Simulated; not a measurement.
**Molecular dynamics of AlH4NO**

Input file:

```yaml
crystal:
  periodic: [false, false, false]
  atoms:
    - { symbol: Al, position_ang: [-1.187, -0.075, -0.4241] }
    - { symbol: "N", position_ang: [0.8324, 0.3469, 0.4429] }
    - { symbol: O, position_ang: [-0.4326, -1.4342, -0.8592] }
    - { symbol: H, position_ang: [0.4586, -0.7584, -0.2281] }
    - { symbol: H, position_ang: [-2.3441, 0.8923, -0.3103] }
    - { symbol: H, position_ang: [1.1043, 0.1695, 1.3987] }
    - { symbol: H, position_ang: [1.5683, 0.8588, -0.02] }
magnetization:
  spin_polarized: true
basis:
  gaussian: { orbitals: def2-SVP }
hamiltonian:
  xc: pbe
  dispersion: d4
md:
  timestep: 0.5
  n_steps: 150
  ensemble: nve
  temperature: 1000.0
  initial_velocities: maxwell_boltzmann
  seed: 981602
```

Run as:

```bash
$ dft run input.yaml --threads 1 --pin off --max-ram 2048MiB --backend cpu --events-out ev --progress --plain --runs-dir out
```

It starts from a rough guess of a transition structure, not a stationary point.

Output, in part (step lines, the closing report, with atoms numbered from 0):

```
md step     0: t =     0.00 fs  T =  1000.0 K  F+E_penalty+E_count = -10186.32670561 eV  E_kin = 0.646300 eV  conserved = -10185.68040561 eV  (29 SCF iters)
[... lines left out ...]
Total energy: -10187.05479526 eV, -374.3673586919 hartree
Atom 0 at    -0.637193    -0.201334    -0.239507 Å, force    -0.858044    -1.693682    -1.317914 eV/Å
Atom 1 at     0.580664     0.929753     0.618713 Å, force    -1.751183    -0.080785     1.471183 eV/Å
Atom 2 at    -0.965525    -1.699977    -1.262013 Å, force     3.622357    -0.557641    -0.678534 eV/Å
Atom 3 at    -0.213162    -2.291635    -1.780538 Å, force    -2.474480     2.050023     2.027130 eV/Å
Atom 4 at    -2.098449     0.390884    -0.523087 Å, force     0.033220     0.376020     0.324175 eV/Å
Atom 5 at    -0.199947     1.641702     0.434035 Å, force     1.121834     0.135012     0.407700 eV/Å
Atom 6 at     0.538418     0.922080     1.719196 Å, force     0.306295    -0.228946    -2.233740 eV/Å
Dipole moment:     0.288869    -0.042999     0.232294 e Å
```

The steps, from the saved trajectory:

```
time (fs)  T (K)  potential energy less start (eV)  conserved less start (meV/atom)
      0.0   1000                             0.000                             0.00
      2.5    745                             0.166                             0.14
      5.0    692                             0.200                             0.17
      7.5    879                             0.079                             0.07
     10.0   1000                             0.001                             0.13
     12.5   1324                            -0.208                             0.14
     15.0   1617                            -0.406                            -1.02
     17.5   1579                            -0.379                            -0.75
     20.0   1643                            -0.414                             0.17
     22.5   1934                            -0.603                             0.13
     25.0   2247                            -0.813                            -0.95
     27.5   2673                            -1.092                            -1.53
     30.0   2191                            -0.767                             0.29
     32.5   2532                            -0.993                            -0.39
     35.0   1842                            -0.535                             1.32
     37.5   2902                            -1.235                            -0.85
     40.0   2887                            -1.217                             0.37
     42.5   3990                            -1.942                            -1.29
     45.0   3177                            -1.402                             0.71
     47.5   3243                            -1.450                            -0.12
     50.0   2748                            -1.127                             0.37
     52.5   3036                            -1.327                            -1.62
     55.0   2692                            -1.104                            -1.53
     57.5   2006                            -0.648                             0.38
     60.0   2357                            -0.879                            -0.31
     62.5   1808                            -0.515                             1.13
     65.0   2274                            -0.829                            -0.78
     67.5   1559                            -0.358                             0.41
     70.0   2166                            -0.762                            -1.18
     72.5   1833                            -0.538                             0.03
     75.0   2127                            -0.728                             0.03
```

The run went to its last step. The conserved energy stayed within 1.8 meV per atom of its start (net change 0.031 meV per atom), so the integration is sound. The system heated up, since it started high on the potential surface and ran downhill. A run of 0.075 ps of so small a system gives no equilibrium averages. The orbitals stay closed-shell, which can raise the energy where a bond breaks towards radicals; this wasn't checked here.

The step under study would form N2–H4 and break Al1–N2, O3–H4. These pairs go: N2–H4 1.35 → 4.09 Å, Al1–N2 2.24 → 1.87 Å, O3–H4 1.28 → 1.09 Å. In the last frame they stand as before the step (other bonds may differ from the relaxed reactants and products). Also parted: Al1–H4 1.79 → 2.63 Å. It ends as one piece, AlH4NO. Pairs count as bonded within 1.25 times the sum of covalent radii (0.12 Å more for H–H).

Last frame:

```xyz
7
Properties=species:S:1:pos:R:3
Al -0.637 -0.201 -0.239
N 0.581 0.930 0.619
O -0.966 -1.700 -1.262
H -0.213 -2.292 -1.780
H -2.098 0.391 -0.523
H -0.200 1.642 0.434
H 0.538 0.922 1.719
```

The run took 2 min on 1 thread of AMD EPYC 9R45 96-Core Processor (Zen 5), with other jobs on the host, peak memory 0.15 GiB.
